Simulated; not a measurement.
`NC1CC1=O` + H₂ → `O=C1CC1` + NH₃  (hydrogenolysis of a C–N bond)

Gas-phase electronic energies from the program, PBE0-D4/def2-TZVP geometries. CCSD(T)/CBS adds triple-zeta CCSD(T) − MP2 to the extrapolated MP2 energy (def2 sets, frozen cores). This one scheme is used for every species. Functionals use def2-TZVPP. B3LYP here is the variant with VWN-RPA as its local correlation; programs differ in this. Each species was taken in one conformer, which may not be the lowest.

Is it downhill or uphill in electronic energy at CCSD(T)/CBS, and by how much? (An estimate is asked.)

The calculation gave: Downhill: ΔE = -99.3 kJ/mol.

What do these levels give: CAM-B3LYP-D4, ωB97X-V, B2PLYP, PBE-QIDH, r2SCAN, B3LYP, BHLYP, MP2/def2-SVP, SCS-MP2/def2-TZVPP, HF/def2-QZVPP, MP2/def2-QZVPP, SCS-MP2/def2-QZVPP? (An estimate is asked.)

The calculation gave: CAM-B3LYP-D4 -99.3, ωB97X-V -96.8, B2PLYP -102.1, PBE-QIDH -101.0, r2SCAN -96.8, B3LYP -104.0, BHLYP -108.4, MP2/def2-SVP -89.9, SCS-MP2/def2-TZVPP -99.6, HF/def2-QZVPP -115.8, MP2/def2-QZVPP -98.3, SCS-MP2/def2-QZVPP -99.9 kJ/mol.

Largest T1 diagnostic among the species: 0.014.

From BLYP to BHLYP (50 % exact exchange), in def2-TZVPP and without D4, ΔE moves by −8.0 kJ/mol. At CCSD(T), def2-SVP lies +8.9 kJ/mol from the extrapolated value and def2-TZVPP +0.3 kJ/mol.

Wall-clock times of runs on species here (2 to 10 atoms): PBE0-D4/def2-TZVPP single point (4 runs), 0.05 to 3.4 s each; PBE0-D4/def2-TZVP vibrational analysis (4 runs), 0.15 s to 2.9 min each. They ran on 2 to 4 threads of various AMD EPYC and Arm Neoverse processors (where recorded). Some hosts were shared, and the program was a development build.
